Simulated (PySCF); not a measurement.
difluoromethane (CH₂F₂), SMILES FCF. Heavy atoms are numbered as in [F:1][CH2:2][F:3]. Hydrogens are named by the atom that carries them.

Geometry optimised at ωB97X-D3(BJ)/def2-TZVP.

All values below come from PySCF with M06-2X/def2-TZVPD.

Mulliken values depend strongly on the basis, most of all with diffuse functions as here. ESP charges are fitted to the potential on shells at 1.4 to 2.0 van der Waals radii. Atomic charges (e), one atom of each kind:

```json
[
 {"atom": "F1", "IAO": "-0.32", "ESP fit": "-0.21", "Mulliken": "-0.25", "meta-Löwdin": "-0.30"},
 {"atom": "C2 (CH2)", "IAO": "0.34", "ESP fit": "0.25", "Mulliken": "0.29", "meta-Löwdin": "0.38"},
 {"atom": "H on C2", "IAO": "0.15", "ESP fit": "0.09", "Mulliken": "0.11", "meta-Löwdin": "0.11"}
]
```
